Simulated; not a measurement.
The input, for the program:

```yaml
crystal:
  periodic: [false, false, false]
  atoms:
    - {symbol: B, position_ang: [0.000000, -0.380732, 2.150191]}
    - {symbol: B, position_ang: [0.000000, 0.405618, 0.780388]}
    - {symbol: Si, position_ang: [0.000000, -0.067455, -1.159082]}
    - {symbol: H, position_ang: [0.000000, 1.612658, 0.864045]}
basis:
  gaussian: {orbitals: cc-pVDZ}
total_charge: 1
magnetization: {spin_polarized: false, initial_magnetization: 4}
hamiltonian: {xc: {name: r2SCAN}, pseudopotentials: {relativity: none}}
correlation: {method: ccsd, electrons: outside_noble_gas}
```

```sh
$ dft run in.yaml --threads 1 --pin off --events-out ev --progress --plain --max-ram 2393MiB
```

Output:

```
493 factors; integrals over basis functions are off by at most 1.2e-3 eV
mean field evaluation 1: about -9215.9655 eV, gradient 4.1e1 eV
mean field evaluation 2: about -9215.9605 eV, gradient 4.1e1 eV
mean field evaluation 4: about -9227.7532 eV, gradient 1.3e1 eV
mean field evaluation 8: about -9228.6628 eV, gradient 3.1e0 eV
mean field evaluation 16: about -9228.7544 eV, gradient 5.1e-3 eV
mean field evaluation 32: about -9215.9655 eV, gradient 4.1e1 eV
mean field evaluation 64: about -9228.0536 eV, gradient 8.5e0 eV
mean field evaluation 96: about -9228.7598 eV, gradient 5.2e-1 eV
mean field evaluation 128: about -9206.7658 eV, gradient 1.4e1 eV
mean field evaluation 160: about -9220.6869 eV, gradient 7.0e0 eV
mean field -9228.78148957 eV, -339.1514642491 hartree, gradient 2.1e-6 eV, S^2 6.000000; 8 other end points of the search recorded, 0 dependent functions left out
...
cycle  10  -5.68875939 eV  change   -4.3e-5 eV  update   2.2e-4
cycle  11  -5.68889655 eV  change   -1.4e-4 eV  update   2.2e-4
cycle  12  -5.68916682 eV  change   -2.7e-4 eV  update   2.1e-4
cycle  13  -5.68950961 eV  change   -3.4e-4 eV  update   1.8e-4
cycle  14  -5.69014318 eV  change   -6.3e-4 eV  update   1.5e-4
cycle  15  -5.69023318 eV  change   -9.0e-5 eV  update   1.0e-4
cycle  16  -5.69063428 eV  change   -4.0e-4 eV  update   7.8e-5
cycle  17  -5.69059729 eV  change    3.7e-5 eV  update   3.9e-5
cycle  18  -5.69064711 eV  change   -5.0e-5 eV  update   1.9e-5
cycle  19  -5.69064793 eV  change   -8.2e-7 eV  update   8.5e-6
Total energy: -9213.02669052 eV, -338.5724860628 hartree
```

Ran on 1 thread of Arm Neoverse V2, shared host: 24 s wall, 0.17 GiB peak host memory.
